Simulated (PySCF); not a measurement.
**PBE/cc-pVTZ run of [CF3]− (SMILES F[C-](F)F)**

Aim: the energy change on altering one bond length of [CF3]− at PBE/cc-pVTZ, from 2 runs. 

Program for the calculation: PySCF 2.14.0.

## Step 1: The system as given

[CF3]− has 4 atoms, charge -1, and is taken as a singlet. SMILES: `F[C-](F)F`. The shape is that of a PBE0-D4/def2-TZVPD optimisation.

Bond lengths: F1–C2 1.420 Å, C2–F3 1.420 Å, C2–F4 1.420 Å. Angles: F1–C2–F3 100.0°, F1–C2–F4 100.0°, F3–C2–F4 100.0°.

## Step 2: The energy at PBE/cc-pVTZ

File calc.py:

```python
from pyscf import gto, dft

mol = gto.M(
    atom='''
F       -1.222100       0.038800       0.331900
C       -0.066700      -0.100500      -0.481500
F        0.670200      -1.034400       0.293700
F        0.618700       1.096100      -0.144200
''',
    basis='cc-pvtz',
    verbose=3,
    max_memory=1860,
    charge=-1,
    spin=0,
)

mf = dft.RKS(mol)
mf.xc = 'pbe'
mf.conv_tol = 1e-10
mf.grids.level = 5
mf.kernel()
if not mf.converged:
    mf = mf.newton().run(mf.mo_coeff, mf.mo_occ)

energy = mf.e_tot
print('E(%s) = %.9f' % ('PBE', energy))
```

Command:

```console
$ OMP_NUM_THREADS=1 python calc.py
```

The log of the run:

```text
converged SCF energy = -337.414405538029
E(PBE) = -337.414405538
```

Wall time 21 s (1 thread of Intel Xeon at 2.70GHz, shared host); peak memory 0.65 GiB.

## Step 3: The distorted shape, same level

File start.xyz:

```xyz
4
CF3
F     -1.332641     0.178892     0.215614
C     -0.177241     0.039592    -0.597786
F      0.670200    -1.034400     0.293700
F      0.508159     1.236192    -0.260486
```

File run.py:

```python
from pyscf import gto, dft

mol = gto.Mole()
mol.atom = 'start.xyz'
mol.verbose = 3
mol.max_memory = 1860
mol.charge = -1
mol.basis = 'cc-pvtz'
mol.build()

mf = dft.RKS(mol)
mf.xc = 'pbe'
mf.conv_tol = 1e-10
mf.grids.level = 5
mf.kernel()
if not mf.converged:
    mf = mf.newton().run(mf.mo_coeff, mf.mo_occ)

e_final = mf.e_tot
print('E = %.10f Eh' % e_final)
```

Command:

```console
$ OMP_NUM_THREADS=1 python run.py
```

The log of the run:

```text
converged SCF energy = -337.411079425219
E = -337.4110794252 Eh
```

It took 21 s on 1 thread of Intel Xeon at 2.70GHz, shared host; peak memory 0.65 GiB.

## Step 4: Outcome

Level: PBE/cc-pVTZ.

| quantity | value |
| --- | --- |
| first shape: total energy | -337.41441 Eh |
| first shape: HOMO energy | 2.19 eV |
| first shape: LUMO energy | 9.08 eV |
| first shape: HOMO–LUMO gap (to an unbound level, set by the basis) | 6.89 eV |
| distorted shape: total energy | -337.41108 Eh |
| distorted shape: HOMO energy | 1.49 eV |
| distorted shape: LUMO energy | 7.06 eV |
| distorted shape: HOMO–LUMO gap (to an unbound level, set by the basis) | 5.57 eV |
| energy change with the C2–F3 bond stretched from 1.420 to 1.633 Å | 0.091 eV |

**Reading.** With the C2–F3 bond stretched from 1.420 to 1.633 Å the energy rises by 0.09 eV (8.7 kJ/mol). The first shape isn't relaxed at this level, so the change isn't measured from a minimum. The HOMO (first shape) lies at positive energy, 2.19 eV, as semi-local functionals often give for anions; only total energies tell whether the electron is bound. The HOMO (distorted shape) lies at positive energy, 1.49 eV, as semi-local functionals often give for anions; only total energies tell whether the electron is bound.
